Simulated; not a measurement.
**CH3⁺, singlet along the scale of all distances**

Starting geometry (PBE0/def2-TZVP stationary point for this spin, not checked as a minimum):

```xyz
4

C     0.0000    0.0000    0.0000
H     1.0932    0.0139   -0.0002
H    -0.5586    0.9397   -0.0028
H    -0.5345   -0.9536    0.0030
```

From there all distances are scaled together; atoms are numbered as listed. Energies are in kcal/mol, counted from the starting geometry at the same level.

Basis cc-pVDZ. Correlated methods freeze the noble-gas cores. Prefix R: restricted or restricted open-shell reference; prefix U: unrestricted. Active spaces: valence = (6e, 7o) chosen from the atoms' valence shells.

Unrestricted rows (U) aren't spin-pure: their determinants' ⟨S²⟩ exceeds S(S+1) by up to 1.94, so they mix in states of higher spin. HF rows: RHF is the determinant under the cluster runs. Coupled cluster chose its determinant by a search with trial CCSD, here up to 0.31 eV above the lowest Hartree–Fock solution of its kind, and MP2 stands on that determinant too. Runs in a small pair space aren't shown, since their orbitals change along the scan. A value is left out where its run failed or describes another state than the reference as far as symmetry and spin tell, or, spin-broken singlets apart, can't be checked. So is a cluster or MP2 value whose T1 reaches 0.2, or 0.1 on a determinant over 1 eV above the lowest, or whose CCSD ends far below full CI on such a determinant.

Full CI is exact within this basis and frozen core; it isn't the basis-set limit. The frozen core follows each run's orbitals, which can shift R against U totals by a few meV.

| scale of all distances | full CI | unpaired electrons (full CI) | error RHF | error UMP2 | error BCCD(T) | error RCCSDTQ | error CASSCF (valence space) | error NEVPT2 (valence space) |
| --- | --- | --- | --- | --- | --- | --- | --- | --- |
| 0.870 | 38.6 | 0.02 | -5.8 | -1.6 | -0.1 | 0.0 | 2.0 | -0.7 |
| 1.000 | 0.0 | 0.02 | 0.0 | 0.0 | 0.0 | 0.0 | 0.0 | 0.0 |
| 1.128 | 15.3 | 0.04 | 5.9 | 1.7 | 0.1 | 0.0 | -1.7 | -2.1 |
| 1.315 | 73.4 | 0.07 | 15.5 | 4.9 | 0.3 | 0.0 | -5.3 | -3.8 |
| 1.520 | 145.3 | 0.18 | 28.7 | 9.9 | 0.9 | 0.0 | -8.7 | -5.0 |
| 1.727 | 207.1 | 0.44 | 45.6 | 34.4 | 1.8 | 0.0 | -10.9 | -5.6 |
| 2.019 | 265.7 | 1.38 | 75.9 | – | 3.8* | 0.1 | -13.6 | -6.1 |
| 2.353 | 298.7 | 2.82 | 115.8 | 11.9 | 4.6* | 0.1* | -17.6 | -6.6 |

An asterisk marks runs whose energy the program itself flagged as in doubt.

Unpaired electrons are Σ n²(2−n)² over natural occupations. Errors are those of relative energies. In total energy the starting point itself misses full CI by: RHF 82.8, UMP2 16.3, BCCD(T) 0.3, RCCSDTQ 0.0, CASSCF (valence space) 42.2, NEVPT2 (valence space) 12.5 kcal/mol.

Spread of the error over the points with a reference, to 2.353 (largest less smallest): RCCSDTQ 0.1, BCCD(T) 4.7, NEVPT2 (valence space) 6.6, CASSCF (valence space) 19.6, UMP2 36.0 (7 of 8 points), RHF 121.6 kcal/mol.

Going outwards, the relative energy of BCCD(T) first misses by more than 1.0 kcal/mol at 1.727.

Going outwards, the relative energy of CASSCF (valence space) first misses by more than 1.0 kcal/mol at 1.128.

Going outwards, the relative energy of NEVPT2 (valence space) first misses by more than 1.0 kcal/mol at 1.128.

RHF keeps both spins in the same orbitals, so it can't give open-shell fragments and ends 115.8 kcal/mol too high at 2.353. CASSCF lacks dynamic correlation, of which the bound molecule has more, so its curve rises 17.6 kcal/mol too little out to 2.353.

Cost: 161 timed runs behind this (inputs of 4 atoms) needed 0.09 to 24 s of wall time each (median 0.63 s), on one thread of Arm Neoverse V1. Among them: BCCD(T)/cc-pVDZ (8 runs), 0.24 to 1.1 s each; PBE/cc-pVDZ (8 runs), 0.24 to 11 s each; CCSD(T)/cc-pVDZ (11 runs), 0.21 to 6 s each; PBE0/cc-pVDZ (11 runs), 0.27 to 4.5 s each; CCSDT(Q)/cc-pVDZ (11 runs), 0.66 to 15 s each; CCSDTQ/cc-pVDZ (8 runs), 7 to 18 s each. Launch command: `dft run in.yaml --threads 1 --pin off --events-out ev --progress --plain --max-ram 2393MiB`. Each time covers all that its run computed. The hosts were shared, so the times are rough. The program was a development build.
